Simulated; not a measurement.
Input file:

```yaml
crystal:
  periodic: [false, false, false]
  atoms:
    - {symbol: V, position_ang: [0.006719, 0.003547, 0.000818]}
    - {symbol: H, position_ang: [0.819642, 0.992832, 1.027962]}
    - {symbol: H, position_ang: [-1.063316, -0.996073, 1.021081]}
    - {symbol: H, position_ang: [-0.974671, 0.901339, -0.998247]}
    - {symbol: H, position_ang: [0.878746, -1.077359, -1.092144]}
basis:
  gaussian: {orbitals: STO-3G}
magnetization: {spin_polarized: false, initial_magnetization: 3}
correlation: {method: fic_mrcisd_q_relaxed, electrons: all, active_space: {window: {electrons: 3, orbitals: 5}}}
scf: {lower_state_search: off}
```

```sh
$ dft run in.yaml --threads 1 --pin off --events-out ev --progress --plain --max-ram 2393MiB
```

Question: Roughly how long does this take on 1 thread of Arm Neoverse V2, shared host, and how much host memory?

Answer: 0.6 s wall and 0.08 GiB.

```
these checks for a lower state are left out or cut short: stability, starts, cluster_reference, orbital_swaps, neighbouring_geometries, increment
300 factors; integrals over basis functions are off by at most 1.2e-3 eV
mean field evaluation 1: about -25442.6333 eV, gradient 2.6e1 eV
mean field evaluation 2: about -25442.7775 eV, gradient 2.6e1 eV
mean field evaluation 4: about -25446.1610 eV, gradient 2.6e0 eV
mean field evaluation 8: about -25446.1058 eV, gradient 2.5e0 eV
mean field evaluation 16: about -25448.7565 eV, gradient 1.2e-1 eV
mean field -25448.71998474 eV, -935.2232096771 hartree, gradient 5.5e-6 eV, S^2 3.750000; 0 other end points of the search recorded, 0 dependent functions left out
reference -25448.71998474 eV, -935.2232096771 hartree; 15, 12 occupied and 7, 10 virtual orbitals, 300 factors
state -25448.76135599 eV, -935.2247300428 hartree
contracted CI cycle   1: correlation 0.00000000 eV, 0.0000000000 hartree, residual 1.70e1 eV
contracted CI cycle   2: correlation -3.24674982 eV, -0.1193158553 hartree, residual 2.35e0 eV
contracted CI cycle   3: correlation -3.34700908 eV, -0.1230003149 hartree, residual 7.10e-1 eV
contracted CI cycle   4: correlation -3.35853463 eV, -0.1234238712 hartree, residual 3.09e-1 eV
contracted CI cycle   5: correlation -3.36101846 eV, -0.1235151503 hartree, residual 1.42e-1 eV
contracted CI cycle   6: correlation -3.36140587 eV, -0.1235293874 hartree, residual 5.01e-2 eV
contracted CI cycle   7: correlation -3.36146879 eV, -0.1235316994 hartree, residual 2.32e-2 eV
contracted CI cycle   8: correlation -3.36148211 eV, -0.1235321890 hartree, residual 9.87e-3 eV
contracted CI cycle   9: correlation -3.36148539 eV, -0.1235323098 hartree, residual 5.68e-3 eV
contracted CI cycle  10: correlation -3.36148617 eV, -0.1235323381 hartree, residual 2.69e-3 eV
contracted CI cycle  11: correlation -3.36148632 eV, -0.1235323438 hartree, residual 1.14e-3 eV
state -25448.76135599 eV, -935.2247300428 hartree; corrected -25452.35589228 eV, -935.3568268149 hartree
Total energy: -25452.35589228 eV, -935.3568268149 hartree
Checks for a lower state left out: stability, starts, cluster_reference, orbital_swaps, neighbouring_geometries, increment
```

Natural occupations: 1.0000 0.9840 0.9840 0.0160 0.0160.
